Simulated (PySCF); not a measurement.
# One shape, several levels: doublet [C2HF3]+

We compute a comparison of 6 runs (UBLYP/def2-SVPD, UM06-L/def2-SVPD, UPBE/def2-SVPD, UPBE0/def2-SVPD, USVWN5/def2-SVPD, UTPSS/def2-SVPD) of doublet [C2HF3]+. 

Program for the calculation: PySCF 2.14.0.

3 further runs of the same task are left out: 3 set aside as unsound or not needed. Runs told in other sessions of the task aren't counted.

## Step 1: The structure to begin with

[C2HF3]+ has 6 atoms, charge +1, and is taken as a doublet. As SMILES of the parent species, `FC=C(F)F`. The shape is that of a PBE0-D4/def2-TZVP optimisation. That shape belongs to the parent species and isn't relaxed for this state.

Bond lengths: F1–C2 1.332 Å, C2–C3 1.320 Å, C3–F4 1.308 Å, C3–F5 1.312 Å, C2–H6 1.080 Å. Angles: F1–C2–C3 120.8°, C2–C3–F4 125.2°, C2–C3–F5 122.9°, F4–C3–F5 111.9°, F1–C2–H6 116.4°, C3–C2–H6 122.8°.

## Step 2: The energy at UBLYP/def2-SVPD (run 1)

run.py

```python
from pyscf import gto, dft

mol = gto.Mole()
mol.atom = [
    ('F', (-0.886000, -0.775600, 1.311900)),
    ('C', (-0.353300, 0.181600, 0.553600)),
    ('C', (0.342700, -0.121300, -0.526600)),
    ('F', (0.577800, -1.334100, -0.955300)),
    ('F', (0.885500, 0.787000, -1.303100)),
    ('H', (-0.524600, 1.198400, 0.873400)),
]
mol.spin = 1
mol.verbose = 3
mol.max_memory = 1860
mol.charge = 1
mol.basis = 'def2-svpd'
mol.build()

ks = dft.UKS(mol)
ks.xc = 'blyp'
ks.conv_tol = 1e-10
ks.grids.level = 5
ks.kernel()
if not ks.converged:
    ks = ks.newton().run(ks.mo_coeff, ks.mo_occ)

e_final = ks.e_tot
print(f'total energy: {e_final:.8f} hartree')
```

The run is started by

```sh
$ OMP_NUM_THREADS=1 python run.py
```

Output:

```text
WARN: HOMO -0.248330001259838 >= LUMO -0.248330001259837

converged SCF energy = -375.613656252011  <S^2> = 0.75124795  2S+1 = 2.0012476
total energy: -375.61365625 hartree
```

It took 32 s on 1 thread of Intel Xeon Platinum 8488C (Sapphire Rapids), shared host; peak memory 0.66 GiB.

## Step 3: The energy at UM06-L/def2-SVPD (run 2)

job.py

```python
from pyscf import gto, dft

mol = gto.M(
    atom='''
F     -0.886000    -0.775600     1.311900
C     -0.353300     0.181600     0.553600
C      0.342700    -0.121300    -0.526600
F      0.577800    -1.334100    -0.955300
F      0.885500     0.787000    -1.303100
H     -0.524600     1.198400     0.873400
''',
    verbose=3,
    basis='def2-svpd',
    max_memory=1860,
    charge=1,
    spin=1,
)

mf = dft.UKS(mol)
mf.xc = 'm06-l'
mf.grids.level = 5
mf.conv_tol = 1e-10
mf.kernel()
if not mf.converged:
    mf = mf.newton().run(mf.mo_coeff, mf.mo_occ)

energy = mf.e_tot
print('E(%s) = %.9f' % ('M06-L', energy))
```

The run is started by

```sh
$ OMP_NUM_THREADS=1 python job.py
```

Output:

```text
converged SCF energy = -375.594827045757  <S^2> = 0.75222005  2S+1 = 2.0022188
E(M06-L) = -375.594827046
```

It took 65 s on 1 thread of Intel Xeon Platinum 8488C (Sapphire Rapids), shared host; peak memory 0.7 GiB.

Runs 3 to 5 aren't shown in full; the table further down has their settings and results.

## Step 4: The energy at UTPSS/def2-SVPD (run 6)

calc.py

```python
from pyscf import gto, dft

molecule = gto.M(
    atom='''
F   -0.886000  -0.775600   1.311900
C   -0.353300   0.181600   0.553600
C    0.342700  -0.121300  -0.526600
F    0.577800  -1.334100  -0.955300
F    0.885500   0.787000  -1.303100
H   -0.524600   1.198400   0.873400
''',
    spin=1,
    verbose=3,
    max_memory=1860,
    charge=1,
    basis='def2-svpd',
)

mf = dft.UKS(molecule)
mf.xc = 'tpss'
mf.grids.level = 5
mf.conv_tol = 1e-10
mf.kernel()
if not mf.converged:
    mf = mf.newton().run(mf.mo_coeff, mf.mo_occ)

e_tot = mf.e_tot
print('E(%s) = %.9f' % ('TPSS', e_tot))
```

The run is started by

```sh
$ OMP_NUM_THREADS=1 python calc.py
```

Output:

```text
WARN: HOMO -0.256936464562114 >= LUMO -0.256936464562115

converged SCF energy = -375.690095755101  <S^2> = 0.75202213  2S+1 = 2.0020211
E(TPSS) = -375.690095755
```

Wall time 72 s (1 thread of Intel Xeon Platinum 8488C (Sapphire Rapids), shared host); peak memory 0.7 GiB.

## Step 5: All runs side by side

```csv
run,level,energy (Eh),HOMO energy (eV),LUMO energy (eV),⟨S²⟩,wall time
1,UBLYP/def2-SVPD,-375.613656,-15.02,-13.96,0.751,32 s
2,UM06-L/def2-SVPD,-375.594827,-15.44,-13.99,0.752,65 s
3,UPBE/def2-SVPD,-375.287223,-15.14,-14.02,0.751,38 s
4,UPBE0/def2-SVPD,-375.272435,-16.81,-13.06,0.752,33 s
5,USVWN5/def2-SVPD,-373.071328,-15.26,-14.43,0.751,18 s
6,UTPSS/def2-SVPD,-375.690096,-15.25,-13.86,0.752,72 s
```

## Step 6: What came out

```
                                 quantity          value
                      run 6: total energy  -375.69010 Eh
run 6: HOMO energy (highest over α and β)      -15.25 eV
 run 6: LUMO energy (lowest over α and β)      -13.86 eV
                              run 6: ⟨S²⟩          0.752
```

Totals of different functionals can't be ranked against each other. All runs together took 4.3 min, the longest 72 s.
